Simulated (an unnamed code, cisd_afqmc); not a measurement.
Species: Si, charge 0, triplet.

Property: electron affinity (Si- (quartet) against Si (triplet)), in eV. UHF or UKS for unpaired electrons; spin-orbit terms are left out. Correlated methods leave the cores frozen. Rows without X2C or -DK are non-relativistic. AFQMC is phaseless with a CISD trial state; ± is one standard error, without the phaseless bias. Outlying blocks are dropped, and bars are widened where a walk drifts. Over all cases where full CI ran beside it in this data, AFQMC minus full CI had a median of +0.1 mEh and passed +0.4 mEh in a tenth of the cases. CBS(X,Y): correlation extrapolated as X^-3, Hartree-Fock from the larger set. A bracket is a step between two methods taken in the basis named. Functionals run without relativity, which enters their misses. Double hybrids freeze cores in their MP2 part. '+ core + X2C': CCSD(T) terms for core correlation (cc-pwCVTZ, 1s frozen past Ne) and scalar relativity (cc-pVTZ-DK). Full CI freezes restricted core orbitals, also for open shells; the composite that ends in it estimates full CI at the basis-set limit. def2-TZVPD holds few diffuse functions, which lowers the functionals' binding of the extra electron.

Measured: 1.39 eV (pymatgen's periodic table).

```csv
level,program,electron affinity (eV),error against that value
HF/aug-cc-pV(Q+d)Z,unnamed code,0.85,-0.54
B3LYP/def2-TZVPD,unnamed code,1.09,-0.30
CAM-B3LYP/def2-TZVPD,unnamed code,1.06,-0.33
B2GP-PLYP/def2-TZVPD,unnamed code,1.06,-0.33
MP2/aug-cc-pV(D+d)Z,unnamed code,1.31,-0.08
CCSD(T)/aug-cc-pV(D+d)Z,unnamed code,1.29,-0.10
CCSD(T)/aug-cc-pV(T+d)Z,unnamed code,1.39,0.00
AFQMC/CISD/aug-cc-pV(T+d)Z,cisd_afqmc,1.39 ± 0.01,0.00
AFQMC/CISD/aug-cc-pV(Q+d)Z,cisd_afqmc,1.42 ± 0.01,0.03
"CCSD(T)/CBS(aug-cc-pV(T+d)Z,aug-cc-pV(Q+d)Z) + [CCSDT(Q) - CCSD(T)]/aug-cc-pV(Q+d)Z + [CCSDTQ - CCSDT(Q)]/aug-cc-pV(T+d)Z + core + X2C",unnamed code,1.41,0.02
"CCSD(T)/CBS(aug-cc-pV(T+d)Z,aug-cc-pV(Q+d)Z) + [CCSDT(Q) - CCSD(T)]/aug-cc-pV(Q+d)Z + [FCI - CCSDT(Q)]/aug-cc-pV(T+d)Z + core + X2C",unnamed code,1.41,0.02
```

The unnamed code is a program for electronic structure.
